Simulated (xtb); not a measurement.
# C4H10N (SMILES CCC(C)[NH]): GFN0-xTB

What is the energy change on altering one bond length of C4H10N at GFN0-xTB? 

Program for the calculation: xtb 6.7.1.

12 further runs of the same task are left out: 12 set aside as unsound or not needed.

**1. The molecule**

C4H10N has 15 atoms, charge 0, and is taken as a doublet. As SMILES, `CCC(C)[NH]`. Geometry: relaxed at GFN2-xTB. This is one conformer, not always the lowest.

Bond lengths: C1–C2 1.520 Å, C2–C3 1.554 Å, C3–C4 1.532 Å, C3–N5 1.394 Å, C1–H6 1.086 Å, C1–H7 1.088 Å, C1–H8 1.088 Å, C2–H9 1.091 Å, C2–H10 1.091 Å, C3–H11 1.110 Å, C4–H12 1.089 Å, C4–H13 1.089 Å, C4–H14 1.088 Å, N5–H15 1.017 Å. Some angles: C1–C2–C3 111.9°, C2–C3–C4 111.6°, C2–C3–N5 109.5°, C4–C3–N5 116.5°, C1–C2–H9 110.5°, C1–C2–H10 109.8°, C3–C2–H9 108.3°, C3–C2–H10 107.7°, C2–C1–H6 109.4°, C2–C1–H7 110.4°.

**2. Energy and gradient at GFN0-xTB**

Input file start.xyz:

```xyz
15
start
C     -1.07804000    -1.22915000     1.19703000
C      0.20118000    -0.61273000     0.65462000
C     -0.08148000     0.37163000    -0.51451000
C      1.21244000     0.81077000    -1.20710000
N     -0.92672000     1.38782000    -0.07285000
H     -1.78258000    -0.43995000     1.44273000
H     -0.86930000    -1.81071000     2.09208000
H     -1.53376000    -1.88310000     0.45689000
H      0.87722000    -1.38953000     0.29307000
H      0.70605000    -0.05394000     1.44382000
H     -0.67833000    -0.22256000    -1.23747000
H      0.99055000     1.46785000    -2.04689000
H      1.84365000     1.35093000    -0.50305000
H      1.76530000    -0.04919000    -1.57818000
H     -0.64619000     2.30186000    -0.42019000
```

The run is started by

```
xtb start.xyz --json -u 1 --grad --gfn0 > start.out
```

Output:

```text
* xtb version 6.7.1
[...]
[WARNING] Please study the warnings concerning your input carefully
-1- prog_main_parseArguments: The use of '--gfn0' is discouraged, please use '--gfn 0' next time
########################################################################
[...]
          :  # basis functions                  40          :
[...]
          :  # electrons                        31          :
[...]
 Zeroth order Hamiltonian       ...        0 min,  0.000 sec ( 12.925%)
[...]
         ::                     SUMMARY                     ::
         :::::::::::::::::::::::::::::::::::::::::::::::::::::
         :: total energy             -16.909215076255 Eh    ::
         :: gradient norm              0.021462047035 Eh/a0 ::
         :: HOMO-LUMO gap              6.985280650715 eV    ::
         ::.................................................::
         :: H0 energy                -17.046961667484 Eh    ::
         :: repulsion energy           0.242129146331 Eh    ::
         :: electrostat energy        -0.087860130770 Eh    ::
         :: -> Gsolv                   0.000000000000 Eh    ::
         ::    -> Gsasa                0.000000000000 Eh    ::
         ::    -> Gshift               0.000000000000 Eh    ::
         :: dispersion energy         -0.003810982149 Eh    ::
         :: short-range corr.         -0.012711442183 Eh    ::
         :: add. restraining           0.000000000000 Eh    ::
         :: total charge               0.000000000000 e     ::
         :::::::::::::::::::::::::::::::::::::::::::::::::::::
[...]
        16        1.0000           -0.4129083             -11.2358 (HOMO)
        17                         -0.1562040              -4.2505 (LUMO)
[...]
     #   Z          covCN         q      C6AA      α(0)
     1   6          3.752    -0.361    31.601     8.113
     2   6          3.803    -0.139    25.940     7.339
     3   6          3.779     0.466    15.887     5.747
     4   6          3.752    -0.525    36.726     8.746
     5   7          1.776    -0.984    54.424    10.964
     6   1          0.925     0.205     1.073     1.620
     7   1          0.925     0.123     1.593     1.974
     8   1          0.925     0.129     1.539     1.940
     9   1          0.924     0.063     2.163     2.300
    10   1          0.924     0.115     1.656     2.012
    11   1          0.922     0.044     2.391     2.418
    12   1          0.925     0.155     1.356     1.821
    13   1          0.925     0.159     1.332     1.805
    14   1          0.925     0.135     1.495     1.912
[...]
     #   Z sym  total        # sym  WBO       # sym  WBO       # sym  WBO
 ---------------------------------------------------------------------------
     1   6      3.980 --     2      1.028     8      0.982     6      0.980
                             7      0.980
     2   6      3.981 --     1      1.028     9      0.978    10      0.975
                             3      0.905
     3   6      3.952 --     5      1.164     4      1.001     2      0.905
                            11      0.889
     4   6      3.979 --     3      1.001    14      0.981    12      0.978
                            13      0.977
     5   7      2.385 --     3      1.164    15      0.983
     6   1      0.988 --     1      0.980
     7   1      0.982 --     1      0.980
     8   1      0.981 --     1      0.982
     9   1      0.979 --     2      0.978
[...]
          | TOTAL ENERGY              -16.909215076255 Eh   |
          | GRADIENT NORM               0.021462047035 Eh/α |
          | HOMO-LUMO GAP               6.985280650715 eV   |
           -------------------------------------------------
[...]
```

Standard error:

```text
normal termination of xtb
```

Wall time 0.03 s (1 thread of Arm Neoverse N1, shared host).

**3. The distorted shape**

Input file xcontrol:

```
$chrg 0
$spin 1
$end
```

Input file coord:

```
$coord
     -2.514240924566     -2.850746345304      1.516359706101  c
     -0.096865471422     -1.685881367562      0.491353358842  c
     -0.631015457809      0.174289440474     -1.717982145241  c
      1.814138969367      1.004143770842     -3.026787561896  c
     -2.228287567388      2.094610231058     -0.883365705039  n
     -3.845628568410     -1.359374487750      1.980665414921  h
     -2.119779493312     -3.949735470342      3.207759073947  h
     -3.375426914080     -4.086532744503      0.117697812220  h
      1.180664977870     -3.153820621172     -0.191877121516  h
      1.334241130292     -0.101931827162      2.728424373257  h
     -1.758898495292     -0.948566925517     -3.084178544301  h
      1.394827639574      2.245845012811     -4.613760664095  h
      3.006952996492      2.024898234320     -1.696325883853  h
      2.858892954627     -0.620945107291     -3.728027132222  h
     -1.698162697646      3.821895498011     -1.539743177167  h
$end
```

The run is started by

```
xtb coord -I xcontrol --gfn 0 --grad | tee run.log
```

Output, shortened:

```text
* xtb version 6.7.1
[...]
          :  # basis functions                  40          :
[...]
          :  # electrons                        31          :
[...]
 Zeroth order Hamiltonian       ...        0 min,  0.000 sec ( 12.809%)
[...]
         ::                     SUMMARY                     ::
         :::::::::::::::::::::::::::::::::::::::::::::::::::::
         :: total energy             -16.847024711195 Eh    ::
         :: gradient norm              0.083669098692 Eh/a0 ::
         :: HOMO-LUMO gap              4.100815617054 eV    ::
         ::.................................................::
         :: H0 energy                -16.966087200076 Eh    ::
         :: repulsion energy           0.223486271972 Eh    ::
         :: electrostat energy        -0.087559982820 Eh    ::
         :: -> Gsolv                   0.000000000000 Eh    ::
         ::    -> Gsasa                0.000000000000 Eh    ::
         ::    -> Gshift               0.000000000000 Eh    ::
         :: dispersion energy         -0.004152371769 Eh    ::
         :: short-range corr.         -0.012711428503 Eh    ::
         :: add. restraining           0.000000000000 Eh    ::
         :: total charge               0.000000000000 e     ::
         :::::::::::::::::::::::::::::::::::::::::::::::::::::
[...]
        16        1.0000           -0.4137991             -11.2600 (HOMO)
        17                         -0.2630969              -7.1592 (LUMO)
[...]
          | TOTAL ENERGY              -16.847024711195 Eh   |
          | GRADIENT NORM               0.083669098692 Eh/α |
          | HOMO-LUMO GAP               4.100815617054 eV   |
           -------------------------------------------------
[...]
```

Standard error:

```text
normal termination of xtb
```

Wall time 0.03 s (1 thread of Arm Neoverse N1, shared host).

**4. Results**

Level: GFN0-xTB.

| quantity | value |
| --- | --- |
| first shape: total energy | -16.90922 Eh |
| first shape: dipole moment | 2.81 D |
| first shape: HOMO energy (partly filled) | -11.24 eV |
| first shape: LUMO energy | -4.25 eV |
| first shape: dispersion energy | -10.01 kJ/mol |
| first shape: largest force on an atom | 0.682 eV/Å |
| first shape: mean polarisability (D4 model) | 59.8 bohr³ |
| distorted shape: total energy | -16.84702 Eh |
| distorted shape: dipole moment | 3.53 D |
| distorted shape: HOMO energy (partly filled) | -11.26 eV |
| distorted shape: LUMO energy | -7.16 eV |
| distorted shape: dispersion energy | -10.90 kJ/mol |
| distorted shape: largest force on an atom | 3.653 eV/Å |
| distorted shape: mean polarisability (D4 model) | 63.9 bohr³ |
| energy change with the C2–H10 bond stretched from 1.091 to 1.636 Å | 1.692 eV |

In words: With the C2–H10 bond stretched from 1.091 to 1.636 Å the energy rises by 1.69 eV (39 kcal/mol). The first shape isn't relaxed at this level, so the change isn't measured from a minimum. The largest force (first shape) is 0.68 eV/Å: the shape isn't a stationary point for this species at this level.
